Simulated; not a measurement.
# AlB (charge +1): test of scalar relativity in Python

Wanted for AlB (charge +1): a test of scalar relativity.

Computed with the Python package of the program. The levels of theory stand in the script.

## Step 1: The system

Bond lengths: Al1–B2 2.110 Å.

No structure file is read: the coordinates are typed or built in the script.

## Step 2: Script

run_x2c.py reads:

```python
'''AlB(+) with and without the spin-free two-component Hamiltonian.'''

import warnings

import dft as az
import numpy as np

warnings.simplefilter('ignore', az.DeckWarning)

geometry_ang = [
    ('Al', (0.0, 0.0, 0.0)),
    ('B', (0.0, 0.0, 2.11)),
]
molecule = az.Crystal.molecule()
for symbol, xyz in geometry_ang:
    molecule = molecule.atom(symbol, xyz)

calculation = (
    molecule.calculation()
    .functional('B3LYP', dispersion='d4')
    .charge(1)
    .spin('collinear', total=1)
    .forces()
)
# a set contracted for a scalar-relativistic Hamiltonian goes with the relativistic run
sets = {'none': 'cc-pVTZ', 'scalar': 'cc-pVTZ-DK'}
found = {kind: calculation.basis(gaussian=basis).pseudopotentials(relativity=kind).run(threads=1).report for kind, basis in sets.items()}
for kind, each in found.items():
    dipole = 4.803205 * np.linalg.norm(each['charge_distribution']['dipole_moment_e_ang'])
    print(f'{kind:7s} E = {each["free_energy_ev"]:.4f} eV  dipole {dipole:.3f} D  largest force component {np.abs(each["forces_ev_ang"]).max():.4f} eV/A')
print(f'relativity lowers the total energy by {found["none"]["free_energy_ev"] - found["scalar"]["free_energy_ev"]:.3f} eV')
```

## Step 3: The run

On the command line:

```
> python run_x2c.py
```

Log:

```text
none    E = -7261.2140 eV  dipole 0.475 D  largest force component 1.4086 eV/A
scalar  E = -7273.3917 eV  dipole 0.474 D  largest force component 1.4163 eV/A
relativity lowers the total energy by 12.178 eV
```

Run time: 6.6 s. Hardware: 1 thread of Arm Neoverse V1, shared host; peak memory 0.21 GiB.

## Step 4: Run by run

One row for each of the 2 runs:

```tsv
run	basis	relativity	energy (eV)	<S²>	SCF cycles	CPU time (s)
1	cc-pVTZ	none	-7261.2140	0.83	42	3.1
2	cc-pVTZ-DK	scalar	-7273.3917	0.83	40	3
```

## Step 5: Summary of results

| quantity | value |
| --- | --- |
| relativistic lowering of the total energy | 12.178 eV |
| runs compared | 2 |

**Reading.** Both runs converged (40 to 42 cycles). Caveats:
- The geometry is a force-field or estimated start, not a minimum of this method. The basis set changes with the Hamiltonian (a set recontracted for scalar relativity), and most of the change in the total lies in the cores.
- The species is open-shell (spin multiplicity 2).
- An ion's dipole depends on the origin; the program takes it about the centre of nuclear charge.
- b3lyp holds the VWN-RPA fit, as in Gaussian; the form of ORCA and Turbomole is b3lyp5.
- The spin state was assumed, and another may lie lower. The dipole of an ion depends on the origin.
